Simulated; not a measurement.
Species: lead atom, Pb (charge 0, triplet).

Basis-set convergence of Hartree-Fock and CCSD correlation energies (hartree) with the program. Correlated levels leave the core frozen unless marked. Open shells are spin-unrestricted. Spin-orbit coupling is left out. Frozen are the shells of the preceding noble gas and the d and f shells that filled before the atom's block. In def2 rows, elements after Kr have scalar-relativistic effective core potentials.

```tsv
basis	functions	E(HF)	E(corr, CCSD)
def2-SVP	26	-191.83338	-0.03912
def2-TZVPP	50	-191.83552	-0.04685
def2-QZVPP	82	-191.83621	-0.04915
```

Extrapolating the two largest sets (X = 3 and 4) as X^-3: E(corr) = (64·(-0.04915) - 27·(-0.04685))/37 = -0.0508 Eh, an estimate of the basis-set limit. The largest set recovers 96.7 % of it, the smallest 77.0 %.
